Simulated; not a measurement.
## A rate constant, worked out

An elementary step of C$_{2}$H$_{4}$ClF, singlet (C₂H₄ClF (CC(F)Cl) → C₂H₃Cl (C=CCl) + HF; F–C, C–H broken or loosened, F–H formed or tightened). The start structure is the reactant molecule, and the electronic barrier above it is 2.898 eV by CCSD(T) at an estimated basis limit (MP2 extrapolated from triple and quadruple zeta, plus CCSD(T) − MP2 in triple zeta). Basis: def2-TZVPP and def2-QZVPP; cores frozen in the correlated methods. Extrapolation: Hartree–Fock as exp(−7.88 √X), correlation as X^−2.97. Harmonic wavenumbers at PBE0-D4/def2-TZVP, in cm⁻¹:

Start: 251, 325, 381, 480, 697, 918, 1039, 1138, 1147, 1305, 1370, 1412, 1472, 1477, 3067, 3111, 3150, 3167.

Saddle: 1752i, 217, 367, 477, 533, 556, 768, 914, 989, 1079, 1265, 1287, 1371, 1495, 1697, 3156, 3238, 3259.

Work out the transition-state-theory rate constant at 600 K from these numbers alone (harmonic vibrations; rotation, path degeneracy and anharmonicity left out), and the Wigner tunnelling factor. Use 1 cm⁻¹ = 1.2398 × 10⁻⁴ eV and k_B = 8.617 × 10⁻⁵ eV/K.

Zero-point energies, half the sums: start 25907/2 cm⁻¹ = 1.6060 eV; saddle, real modes only, 22668/2 cm⁻¹ = 1.4052 eV.
Barrier with zero-point energy: 2.898 + 1.4052 − 1.6060 = 2.6972 eV.
k_BT = 0.05170 eV, so the barrier is 52.17 k_BT.
Vibrational partition functions from the zero-point level, ln q = −Σ ln(1 − exp(−hν/k_BT)): start 3.024, saddle 3.102.
k = (k_BT/h) exp(ln q‡ − ln q) exp(−E0/k_BT), with log₁₀(k_BT/h in s⁻¹) = 13.10: log₁₀ k = 13.10 + (0.078 − 52.17)/2.3026 = -9.52, so k ≈ 3 × 10^(-10) s⁻¹.
Wigner factor: 1 + (hν‡/k_BT)²/24 = 1 + (4.20)²/24 = 1.74, too large for this simple formula to be trusted. A change of 1 kcal/mol (0.043 eV) in the barrier would change k by a factor of 2.3 at this temperature.

T1 diagnostic: at most 0.020.

For scale, one of the runs: CCSD(T)/def2-TZVPP, 191 basis functions, launched by `dft run in.yaml --threads 2 --pin off --events-out ev --progress --plain --max-ram 4352MiB`. Time: 72 s of wall clock on 2 CPU threads of an Arm Neoverse V2; the host was shared. Peak host memory: 2.2 GiB.
